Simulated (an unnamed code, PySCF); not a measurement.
Molecule: Be2F2, net charge 0, singlet state. 
Structure (B3LYP-D3(BJ)/def2-TZVP (unnamed code) minimum search):
SMILES: [Be]([F])[Be][F]
```xyz
4

F      0.0000     0.0000    -2.3946
Be     0.0000     0.0000    -1.0211
Be     0.0000     0.0000     1.0211
F      0.0000     0.0000     2.3946
```
Unstable Hartree-Fock reference: Be atom.

Quantity: enthalpy of formation at 298 K (from the atomisation energy, B3LYP-D3(BJ)/def2-TZVP harmonic zero-point and thermal terms from PySCF, and the atoms' enthalpies of formation in the G2/97 table; no spin-orbit terms, and no core term in the frozen-core levels), in kcal/mol. Correlated levels leave the core frozen unless marked. UHF or UKS for open shells. No spin-orbit coupling. Non-relativistic. The coupled-cluster limit lacks core correlation, which all-electron functionals hold. CBS(X,Y): correlation extrapolated as X^-3; Hartree-Fock from the larger set.

| level | program | enthalpy of formation at 298 K (kcal/mol) |
|---|---|---|
| PBE-D3(BJ)/def2-TZVPD | unnamed code + dftd3 | -164.0 |

Task: Predict the CCSD(T)/CBS(def2-TZVPPD,def2-QZVPPD) result (unnamed code).

Result: -152.0 kcal/mol
